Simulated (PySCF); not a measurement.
The scaffold allenyl-X carries different groups X. Gas-phase values, no solvent. One relaxed conformer stands for each flexible species; it need not be the lowest. Strings in code marks are SMILES.

The S1 excitation (TDA) from two functionals at the same geometries (PBE0-D3(BJ)/def2-TZVP), both in PySCF: PBE-D3(BJ)/def2-TZVP and ωB97X-D3(BJ)/def2-TZVP. Excitations are Tamm–Dancoff values on a coarser integration grid. The basis has no diffuse functions, so Rydberg states are missing or too high.

| species | PBE-D3(BJ)/def2-TZVP (eV) |
|---|---|
| X = methyl (`C=C=CC`) | 5.52 |
| X = chloro (`C=C=CCl`) | 4.59 |
| X = silyl (`C=C=C[SiH3]`) | 5.35 |
| X = vinyl (`C=C=CC=C`) | 4.95 |
| X = germyl | 5.44 |
| X = siloxy (`O([SiH3])C=C=C`) | 4.35 |

### Question
What does ωB97X-D3(BJ)/def2-TZVP give for each?

### Answer

- X = methyl (`C=C=CC`): 5.95
- X = chloro (`C=C=CCl`): 5.19
- X = silyl (`C=C=C[SiH3]`): 5.71
- X = vinyl (`C=C=CC=C`): 5.70
- X = germyl: 5.80
- X = siloxy (`O([SiH3])C=C=C`): 5.05
Over these rows, drawn at random from the members with no instability flagged (it was tested for open shells, ions and some series alone), PBE minus ωB97X-D3(BJ): mean -0.53 eV, from -0.75 eV to -0.36 eV.
